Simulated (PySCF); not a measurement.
Electrostatic solvation of a mixed set.

Level: PBE0/pcSseg-1 in PySCF, non-relativistic, each on one gas-phase PBE0-D3(BJ)/def2-SVP geometry that isn't relaxed in the solvent. The solvent is an IEF-PCM continuum (van der Waals radii × 1.2). Only the electrostatic response of the medium enters. Spin–orbit coupling is left out although an atom past zinc is present.

Question: Order them by E(solvent) − E(gas) in chloroform (ε = 4.711), most negative first (kcal/mol).
A. `[O:1]=[S:2]1[O:3][CH2:4][CH2:5][O:6]1` with O1–S2–O3–C4 94°, S2–O3–C4–C5 -8°, O3–C4–C5–O6 32°, C4–C5–O6–S2 -45°
B. `[CH3:1][Se:2][c:3]1[cH:4][cH:5][c:6]([Br:7])[cH:8][cH:9]1` with C1–Se2–C3–C4 0°
C. `[F:1][CH:2]([F:3])[O:4][BH:5][PH2:6]` with F1–C2–O4–B5 175°, C2–O4–B5–P6 -7°, O4–B5–P6–H 40° and 138°
D. `[S]=[Zn]`

Answer: D (-27.9), A (-5.2), B (-3.8), C (-3.0).

| SMILES | charge | ΔE (kcal/mol) | polarisation term (kcal/mol) | HOMO shift (eV) | dipole gas (D) | dipole solvent (D) | atoms |
| --- | --- | --- | --- | --- | --- | --- | --- |
| [S]=[Zn] | 0 | -27.9 | -40.4 | +0.26 | 6.24 | 10.22 | 2 |
| O=S1OCCO1 | 0 | -5.2 | -5.8 | -0.07 | 3.50 | 4.19 | 10 |
| C[Se]c1ccc(Br)cc1 | 0 | -3.8 | -4.1 | 0.00 | 2.20 | 2.74 | 16 |
| FC(F)OBP | 0 | -3.0 | -3.4 | +0.15 | 2.29 | 2.77 | 10 |

The polarisation term is half the interaction of the solute with the induced surface charges.

Time and hardware: 8 timed runs behind this (PBE0/pcSseg-1 NMR shielding; inputs of 2 to 16 atoms) took 2.2 s to 2.1 min of wall time each (median 15 s), on one thread of Intel Xeon 6975P-C or Intel Xeon Platinum 8259CL (where recorded). Some hosts were shared, so the times are rough.
